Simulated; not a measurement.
Solid ammonia was calculated with r²SCAN (PAW).

Run with plane-wave cutoff 560 eV, 8×8×8 k mesh, Fermi–Dirac smearing 0.01 eV, scalar-relativistic PAW data made under PBE.

Properties against volume:

Shape and atoms are relaxed at each volume.

```
V (Å³/atom)  P (GPa)  direct gap at Γ (eV)
-----------  -------  --------------------
7.544           0.34                 5.064
7.701           0.14                 5.013
7.858           0.00                 4.965
8.015          -0.15                 4.921
8.173          -0.28                 4.881
```

A straight line through the gaps at Γ against ln V gives a volume deformation potential dE_g(Γ)/d ln V of -2.3 eV: the gap at Γ widens under compression.

Note: the cell comes from a level without a dispersion term, which matters for the spacing of layers, chains or molecules.

The program is an electronic-structure code.
